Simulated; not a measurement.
Trial structure: [ammonia]+ (intended: bonds N1–H2, N1–H3, N1–H4), every atom displaced at random, sigma 0.20 A.

```xyz
4

N      0.0608     0.1853     0.3818
H     -0.4680    -0.7744    -0.2349
H     -0.5944     0.9199    -0.2228
H      1.0016    -0.3308     0.0760
```
Charge +1, spin multiplicity 2.

Describe the outcome of relaxing it with frozen-core CCSD(T)/def2-TZVP, unrestricted.

After 6 energy evaluations the energy has fallen by 61.0 kcal/mol and the intended bonds are there. Against the start: Newly counted as bonds: N1–H2 (1.26 → 1.03 Å). The end point (D3h): minimum.

Final geometry:
Bonds (Å): N1–H2 1.026, N1–H3 1.026, N1–H4 1.026; angles (°): H2–N1–H3 120.0, H2–N1–H4 120.0, H3–N1–H4 120.0.

At the end point <S²> of the reference = 0.76. Bonds are judged by distance (1.2 times the sum of covalent radii, 1.32 for bridging hydrogen, 1.5 where pieces are held stiffly; atoms across a flat four-ring of two O, N, S or halogen bridges, and doubly bridged s-block atoms, are not joined).
